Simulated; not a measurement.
The gradient vanishes at this geometry of [AlCl3]+.

```xyz
4

Al     0.0195     0.2810    -0.1132
Cl    -1.3972    -1.2919     0.0598
Cl     0.1469     2.1405    -0.8600
Cl     1.2308    -1.1297     0.9135
```
Charge +1, spin multiplicity 2.

Task: A frequency calculation with PBE0/def2-TZVP, unrestricted follows. What does it show?

Result: Minimum. Modes (cm⁻¹): 111, 148, 165, 383, 412, 730. No other multiplicity that converged ends lower. At this point <S²> = 0.76.
